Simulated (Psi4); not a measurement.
# wB97M-V/cc-pVDZ run of C4H8O (ethyl vinyl ether)

Aim: the energy change on altering one bond length of C4H8O (ethyl vinyl ether) at wB97M-V/cc-pVDZ, from 2 runs. 

The calculation is run with Psi4 1.11.

## Step 1: Starting point

The species is C4H8O (13 atoms), meant as a singlet with charge 0. SMILES: `C=COCC`. The shape is that of a PBE0-D4/def2-TZVP optimisation. This is one conformer, not always the lowest.

Bond lengths: C1–C2 1.330 Å, C2–O3 1.343 Å, O3–C4 1.415 Å, C4–C5 1.506 Å, C1–H6 1.081 Å, C1–H7 1.081 Å, C2–H8 1.085 Å, C4–H9 1.098 Å, C4–H10 1.097 Å, C5–H11 1.091 Å, C5–H12 1.092 Å, C5–H13 1.092 Å. Some angles: C1–C2–O3 128.2°, C2–O3–C4 116.8°, O3–C4–C5 108.2°, C1–C2–H8 121.6°, O3–C2–H8 110.2°, C2–C1–H6 118.6°, C2–C1–H7 123.6°, O3–C4–H9 109.3°, O3–C4–H10 109.3°, C5–C4–H9 111.2°.

## Step 2: The energy at wB97M-V/cc-pVDZ

Contents of calc.in:

```
memory 1600 MB

molecule mol {
  C
  C 1 R2
  O 2 R3 1 A3
  C 3 R4 2 A4 1 D4
  C 4 R5 3 A5 2 D5
  H 1 R6 2 A6 3 D6
  H 1 R7 6 A7 2 D7
  H 2 R8 1 A8 6 D8
  H 4 R9 3 A9 2 D9
  H 4 R10 9 A10 3 D10
  H 5 R11 4 A11 10 D11
  H 5 R12 11 A12 4 D12
  H 5 R13 11 A13 12 D13

  R2 = 1.330346
  R3 = 1.343152
  A3 = 128.18995
  R4 = 1.415072
  A4 = 116.78252
  D4 = 0.02732
  R5 = 1.505653
  A5 = 108.19673
  D5 = 179.90733
  R6 = 1.080853
  A6 = 118.60864
  D6 = -179.94848
  R7 = 1.081097
  A7 = 117.75461
  D7 = -179.95902
  R8 = 1.085078
  A8 = 121.62061
  D8 = 0.01821
  R9 = 1.097506
  A9 = 109.25845
  D9 = -58.85921
  R10 = 1.097398
  A10 = 107.63803
  D10 = -118.54653
  R11 = 1.091493
  A11 = 110.75815
  D11 = 59.82906
  R12 = 1.091514
  A12 = 108.39731
  D12 = -121.70839
  R13 = 1.091902
  A13 = 108.41018
  D13 = -117.49065
  symmetry c1
  no_reorient
  no_com
}

set {
  basis                cc-pVDZ
  puream               true
  e_convergence        1e-09
  d_convergence        1e-08
  scf_type             pk
  dft_radial_points    99
  dft_spherical_points 590
}

energy("wb97m-v")
```

On the command line:

```console
psi4 -n 1 calc.in calc.out
```

calc.out:

```text
[...]
  Running in c1 symmetry.
[...]
  Nuclear repulsion =  177.646940036799492
[...]
  Multiplicity = 1
[...]
  Nalpha       = 20
  Nbeta        = 20
[...]
    Number of basis functions: 110
[...]
   @RKS iter   1:  -232.13569497401852   -5.26765e-01   5.28860e-03 ADIIS/DIIS
[...]
   @RKS iter  13:  -232.32364402355125   -6.53699e-13   1.57205e-09 DIIS
[...]
    Orbital Energies [Eh]
    ---------------------
    Doubly Occupied:
       1A    -19.372350     2A    -10.408346     3A    -10.407901
       4A    -10.352541     5A    -10.334793     6A     -1.198065
       7A     -0.904349     8A     -0.853220     9A     -0.760904
      10A     -0.673605    11A     -0.613665    12A     -0.592252
      13A     -0.575004    14A     -0.499604    15A     -0.493236
      16A     -0.488811    17A     -0.464702    18A     -0.430515
      19A     -0.427354    20A     -0.321143
[...]
  @RKS Final Energy:  -232.32364402355125
   => Energetics <=
    Nuclear Repulsion Energy =            177.6469400367994922
    One-Electron Energy =                -665.1509915684709995
    Two-Electron Energy =                 278.2663696996984299
    DFT Exchange-Correlation Energy =     -23.2423599398322409
    Empirical Dispersion Energy =           0.0000000000000000
    VV10 Nonlocal Energy =                  0.1563977482540563
    Total Energy =                       -232.3236440235512532
[...]
 Multipole Moments:
 ------------------------------------------------------------------------------------
     Multipole            Electronic (a.u.)      Nuclear  (a.u.)        Total (a.u.)
 ------------------------------------------------------------------------------------
 L = 1.  Multiply by 2.5417464519 to convert [e a0] to [Debye]
 Dipole X            :         -0.0044074            0.0051172            0.0007098
 Dipole Y            :          3.0904762           -3.4394103           -0.3489341
 Dipole Z            :          0.9184914           -1.0082717           -0.0897803
 Magnitude           :                                                    0.3602999
[...]
```

Wall time 6.9 min (1 thread of AMD EPYC 7R43 (Zen 3), shared host); peak memory 0.75 GiB.

## Step 3: The distorted shape at the same level

Contents of job.json:

```json
{
  "schema_name": "qcschema_input",
  "schema_version": 1,
  "molecule": {
    "schema_name": "qcschema_molecule",
    "schema_version": 2,
    "symbols": ["C", "C", "O", "C", "C", "H", "H", "H", "H", "H", "H", "H", "H"],
    "geometry": [-2.83203428, -0.32679412, 3.19332535, -1.56043757, -2.18590668, 2.07668618, 0.12274149, -2.01998873, 0.18412546, 0.63164474, 0.42777352, -0.76470602, 2.5521734, 0.19061289, -2.85058572, -4.12498489, -0.79563517, 4.70340549, -2.61840452, 1.93621339, 2.59894034, -1.79438566, -4.14177322, 2.64624963, -1.13071385, 1.27229213, -1.45918037, 1.33840231, 1.62491502, 0.77409796, 4.30054801, -0.64426811, -2.14307226, 1.83313261, -0.99859176, -4.37483881, 2.98643246, 2.05274902, -3.62612932],
    "molecular_charge": 0,
    "molecular_multiplicity": 1,
    "fix_symmetry": "c1",
    "fix_com": true,
    "fix_orientation": true
  },
  "driver": "energy",
  "model": {
    "method": "wb97m-v",
    "basis": "cc-pVDZ"
  },
  "keywords": {
    "reference": "rks",
    "puream": true,
    "e_convergence": 1e-09,
    "d_convergence": 1e-08,
    "scf_type": "pk",
    "dft_radial_points": 99,
    "dft_spherical_points": 590
  }
}
```

On the command line:

```console
psi4 --qcschema job.json -n 1 --memory 1600MB
```

stdout:

```text
[...]
  Running in c1 symmetry.
[...]
  Nuclear repulsion =  177.102022094650010
[...]
  Multiplicity = 1
[...]
  Nalpha       = 20
  Nbeta        = 20
[...]
    Number of basis functions: 110
[...]
   @RKS iter   1:  -232.12638124009609   -5.77922e-01   5.21086e-03 DIIS/ADIIS
[...]
   @RKS iter  12:  -232.31185162558523   -6.02540e-12   9.16681e-09 DIIS
[...]
    Orbital Energies [Eh]
    ---------------------
    Doubly Occupied:
       1A    -19.372614     2A    -10.409547     3A    -10.407743
       4A    -10.352148     5A    -10.349590     6A     -1.198275
       7A     -0.904044     8A     -0.850727     9A     -0.759181
      10A     -0.670408    11A     -0.607225    12A     -0.591922
      13A     -0.571116    14A     -0.494544    15A     -0.493250
      16A     -0.488071    17A     -0.456884    18A     -0.427516
      19A     -0.427266    20A     -0.321930
[...]
  @RKS Final Energy:  -232.31185162558523
   => Energetics <=
    Nuclear Repulsion Energy =            177.1020220946500103
    One-Electron Energy =                -664.0982673221146797
    Two-Electron Energy =                 277.7299137356581582
    DFT Exchange-Correlation Energy =     -23.2017606069810505
    Empirical Dispersion Energy =           0.0000000000000000
    VV10 Nonlocal Energy =                  0.1562404732023177
    Total Energy =                       -232.3118516255852342
[...]
 Multipole Moments:
 ------------------------------------------------------------------------------------
     Multipole            Electronic (a.u.)      Nuclear  (a.u.)        Total (a.u.)
 ------------------------------------------------------------------------------------
 L = 1.  Multiply by 2.5417464519 to convert [e a0] to [Debye]
 Dipole X            :          5.5854130           -5.4799639            0.1054491
 Dipole Y            :         27.4929720          -27.2198949            0.2730771
 Dipole Z            :        -10.6797228           10.5207951           -0.1589278
 Magnitude           :                                                    0.3330895
[...]
```

The result, in JSON:

```text
{
 "driver": "energy",
 "model": {
  "method": "wb97m-v",
  "basis": "cc-pVDZ"
 },
 "success": true,
 "return_result": -232.31185162558523,
 "properties": {
  "calcinfo_nbasis": 110,
  "calcinfo_nmo": 110,
  "calcinfo_nalpha": 20,
  "calcinfo_nbeta": 20,
  "calcinfo_natom": 13,
  "nuclear_repulsion_energy": 177.10202209465,
  "return_energy": -232.31185162558523,
  "scf_one_electron_energy": -664.0982673221147,
  "scf_two_electron_energy": 277.72991373565816,
  "scf_vv10_energy": 0.1562404732023177,
  "scf_xc_energy": -23.20176060698105,
  "scf_dipole_moment": [0.10544914440416608, 0.27307708161464816, -0.15892775419771255],
  "scf_total_energy": -232.31185162558523,
  "scf_iterations": 12
 }
}
```

It took 6.6 min on 1 thread of AMD EPYC 7R43 (Zen 3), shared host; peak memory 0.74 GiB.

## Step 4: Outcome

At wB97M-V/cc-pVDZ:

| quantity | value |
| --- | --- |
| first shape: total energy | -232.32364 Eh |
| first shape: dipole moment | 0.92 D |
| first shape: HOMO energy | -8.74 eV |
| first shape: LUMO energy | 3.56 eV |
| first shape: HOMO–LUMO gap | 12.30 eV |
| distorted shape: total energy | -232.31185 Eh |
| distorted shape: dipole moment | 0.85 D |
| distorted shape: HOMO energy | -8.76 eV |
| distorted shape: LUMO energy | 3.55 eV |
| distorted shape: HOMO–LUMO gap | 12.31 eV |
| energy change with the C1–H7 bond stretched from 1.081 to 1.243 Å | 0.321 eV |

**Reading.** With the C1–H7 bond stretched from 1.081 to 1.243 Å the energy rises by 0.32 eV (31.0 kJ/mol). The first shape isn't relaxed at this level, so the change isn't measured from a minimum.
